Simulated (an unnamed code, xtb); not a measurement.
# C4H6F2: which of two isomers lies lower

We compare a, `F[C@@H]1CC[C@H]1F`, a singlet, with b, `F[C@H]1C[C@@H](F)C1`, a singlet. Both are isolated molecules in the gas phase, relaxed with B3LYP/def2-SVP.

Runs give these differences E(b) − E(a): GFN2-xTB −0.16 kcal/mol; HF/STO-3G −0.24 kcal/mol (at GFN2-xTB geometries); r2SCAN-D4/def2-SVP −0.56 kcal/mol (at GFN2-xTB geometries).

**Question.** Estimate E(b) − E(a) at the level CCSD(T)/def2-SVP + ΔMP2/def2-TZVPP.

**Answer.** Too close to call at this level: CCSD(T)/def2-SVP + ΔMP2/def2-TZVPP gives E(b) − E(a) = +0.46 kcal/mol.

The same difference at several levels:

| level | geometry | E(b) − E(a) (kcal/mol) | departure from the last row (kcal/mol) | job, with rough time for the two |
| --- | --- | --- | --- | --- |
| GFN2-xTB | GFN2-xTB | −0.16 | −0.62 | optimisation |
| HF/STO-3G | GFN2-xTB | −0.24 | −0.71 | single point, 0.94 s |
| r2SCAN-D4/def2-SVP | GFN2-xTB | −0.56 | −1.02 | single point, 6.9 s |
| B3LYP/def2-SVP | B3LYP/def2-SVP | +0.37 | −0.09 | optimisation, 91 s |
| HF/def2-SVP | B3LYP/def2-SVP | +0.45 | −0.01 | part of the CCSD(T) run |
| MP2/def2-SVP | B3LYP/def2-SVP | +0.83 | +0.37 | part of the CCSD(T) run |
| CCSD(T)/def2-SVP | B3LYP/def2-SVP | +0.72 | +0.25 | single point |
| CCSD(T)/def2-SVP + ΔMP2/def2-TZVPP | B3LYP/def2-SVP | +0.46 |  | single point, 94 s |

As drawn, both hold the same kinds of bond in the same numbers.

The largest departure from CCSD(T)/def2-SVP + ΔMP2/def2-TZVPP is that of r2SCAN-D4/def2-SVP, 1.02 kcal/mol. The last row adds to CCSD(T) the change of the MP2 difference between the two basis sets, here −0.25 kcal/mol.

With thermal terms from frequencies at re-optimised GFN2-xTB minima (ideal gas, soft modes damped towards free rotors, one conformer each, 298.15 K, 1 atm): on the last row, ΔE + ΔZPE = +0.42, ΔH = +0.38, ΔG = +0.45 kcal/mol.

The correlated steps freeze 6 core orbitals. Programs: unnamed code, xtb 6.7.1; the last row on 2 threads of Intel(R) Xeon(R) Processor @ 2.50GHz (Skylake/Cascade Lake) on a shared host.
